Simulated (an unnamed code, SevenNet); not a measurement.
For C (R-3m, No. 166, 4 atoms in the primitive cell; start mp-569304; a stacking of flat graphene layers other than usual graphite's, with a and c given for the hexagonal cell, three times as large), the machine-learned potential SevenNet-0 (trained on PBE and PBE+U data) gives:

| Property | Value |
|---|---|
| equilibrium lattice constant a | 2.468 Å |
| c axis length | 34.737 Å |

Task: What does PBE-D3(BJ) (unnamed code, PAW) give for the same quantities?

Result: 
- lattice constant a: 2.465 Å (drops by 0.1 %)
- lattice parameter c: 20.801 Å (falls by 40 %)

Changes are worked out from the printed values.

Unless a cell is named, each level is at its own relaxed cell (SevenNet-0 15.27, PBE-D3(BJ) 9.12 Å³/atom).

Caveats: SevenNet-0's training data lack dispersion, which holds the layers together, so its c reflects the wide gaps between pairs of layers in the start and isn't a firm equilibrium value; the relaxation could not lower the start's symmetry, so the cell can be a saddle point above a distorted one (SevenNet-0, PBE-D3(BJ)). The unnamed code's density-functional and Hartree–Fock values are scalar-relativistic unless marked +SOC, with PAW data made under PBE.

A start named mp-… is a Materials Project structure, which need not be a measured phase.
